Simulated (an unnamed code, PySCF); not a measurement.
Wanted: the gas-phase enthalpy of formation of CC(F)(F)CO at 298 K. Reaction (SMILES): CC(F)(F)CO + 4 C (CH4) → 2 CC (C2H6) [ethane] + 2 CF (CH3F) [fluoromethane] + CO (CH4O) [methanol]; bond separation energy.

Each molecule is optimised on its own at B3LYP-D3(BJ)/def2-TZVP (unnamed code), one conformer each, not searched for the lowest. Correlated levels leave the core frozen unless marked. UHF or UKS for open shells. Spin-orbit coupling is left out. Non-relativistic. CBS(X,Y): correlation extrapolated as X^-3; Hartree-Fock from the larger set. The bracket is a focal-point correction in the basis named. Thermal terms are rigid-rotor harmonic-oscillator values from B3LYP-D3(BJ) frequencies (unnamed code or PySCF) at 298.15 K and 1 atm. 1 Eh = 627.5095 kcal/mol. PBE is always shown; the other two functionals were drawn at random. The atomisation route leaves out scalar relativity and anharmonic zero-point terms, the atoms' spin-orbit terms, and in the frozen-core level the core correlation. Atomic data: G2/97 table in ASE.

Tabulated enthalpies of formation of the partners: C (CH4) -17.8 kcal/mol, ATcT 1.112; CC (C2H6) -20.0 kcal/mol, ATcT 1.112; CF (CH3F) -56.5 kcal/mol, ATcT 1.112; CO (CH4O) -48.0 kcal/mol, ATcT 1.112.

| level | computed ΔH of the reaction (kcal/mol) | ΔHf by atomisation and measured atoms (kcal/mol) |
|---|---|---|
| PBE/def2-TZVPD (unnamed code) | 32.6 | -191.5 |
| PBE0-D4/def2-TZVPD (unnamed code + dftd4) | 33.9 | -168.1 |
| wB97M-V/def2-TZVPD (unnamed code) | 35.7 | -167.0 |
| RI-MP2/CBS(cc-pVTZ,cc-pVQZ)+[CCSD(T)-MP2]/cc-pVTZ (unnamed code) | 35.5 | -166.6 |

Derive ΔHf from the reaction at each level, and compare how far the levels part by the two routes.


The partners sum to -129.8 kcal/mol (products minus other reactants), so ΔHf = (-129.8 - ΔH):
- PBE/def2-TZVPD: -162.4
- PBE0-D4/def2-TZVPD: -163.7
- wB97M-V/def2-TZVPD: -165.5
- RI-MP2/CBS(cc-pVTZ,cc-pVQZ)+[CCSD(T)-MP2]/cc-pVTZ: -165.3
All levels span 3.1 kcal/mol by the reaction and 24.9 by atomisation; without PBE they span 1.8 and 1.5. The target has no sound value in the tables used.
